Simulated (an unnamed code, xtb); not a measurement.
Bond length: GFN2-xTB against CCSD(T) for 6 species with Al–H bonds (Å; each level at its own relaxed geometries; xtb for GFN1-xTB, GFN2-xTB; the unnamed code for the rest; where no basis is named, def2-TZVP; correlated levels with the program's default frozen cores; DFT functionals carry a dispersion term only where D3 is named; B3LYP without a tag has the VWN-RPA local term).

```json
[
 {"species": "AlH3, singlet", "quantity": "mean Al–H bond", "GFN2-xTB": "1.553"},
 {"species": "AlH2F, singlet", "quantity": "mean Al–H bond", "GFN2-xTB": "1.528"},
 {"species": "[AlHCl]+, singlet", "quantity": "mean Al–H bond", "GFN2-xTB": "1.525"},
 {"species": "[AlHF]+, singlet", "quantity": "mean Al–H bond", "GFN2-xTB": "1.505"},
 {"species": "[AlH2]+, singlet", "quantity": "mean Al–H bond", "GFN2-xTB": "1.525"},
 {"species": "[AlH(OH)]+, singlet", "quantity": "mean Al–H bond", "GFN2-xTB": "1.508"}
]
```

In which direction, and by how much, should these GFN2-xTB values differ from CCSD(T)?

Over these rows GFN2-xTB lies above CCSD(T) in 0 and below it in 6. Mean signed difference -0.032 Å (median -0.032), mean absolute 0.032 Å. Range: -0.043 (AlH2F, singlet) to -0.021 ([AlHCl]+, singlet); nearest: [AlHCl]+, singlet. Mean absolute difference of the other levels: GFN1-xTB 0.064, B3LYP/6-31G* 0.007, HF 0.009. Closest to frozen-core CCSD(T)/def2-TZVP on these rows: B3LYP/6-31G* (levels within 20 % of the best count alike).

| species | quantity | GFN2-xTB | GFN1-xTB | B3LYP/6-31G* | HF | CCSD(T) | GFN2-xTB − CCSD(T) |
|---|---|---|---|---|---|---|---|
| AlH2F, singlet | mean Al–H bond | 1.528 | 1.506 | 1.581 | 1.567 | 1.571 | -0.043 |
| [AlHF]+, singlet | mean Al–H bond | 1.505 | 1.466 | 1.551 | 1.532 | 1.544 | -0.039 |
| [AlH(OH)]+, singlet | mean Al–H bond | 1.508 | 1.448 | 1.547 | 1.532 | 1.543 | -0.035 |
| AlH3, singlet | mean Al–H bond | 1.553 | 1.536 | 1.589 | 1.578 | 1.581 | -0.028 |
| [AlH2]+, singlet | mean Al–H bond | 1.525 | 1.504 | 1.557 | 1.538 | 1.550 | -0.025 |
| [AlHCl]+, singlet | mean Al–H bond | 1.525 | 1.489 | 1.552 | 1.534 | 1.546 | -0.021 |

CCSD(T) is a level with limits of its own, so these are differences from it and not errors. How the rows were picked: each rests on the lowest structure that CCSD(T) found for a species, here main-group singlets alone whose bonds of this kind lie within 0.06 Å of each other, and only if it has the bonds drawn (isomer and cluster sets apart). 6 such values of this class stand on points that pass the checks (modes over 15 cm⁻¹, clear bonding, no singlet with degenerate open orbitals and, where defined, T1 under 0.022 for singlets or 0.03 for open shells and <S²> within 0.1 of the pure value); d metals and atoms beyond krypton are not taken. For 6 of them GFN2-xTB reaches like points (same bonds, angles within 12°, torsions within 30°, angle sums at three-coordinate atoms within 8°) that pass too. All of them are shown. Differences are taken before rounding.
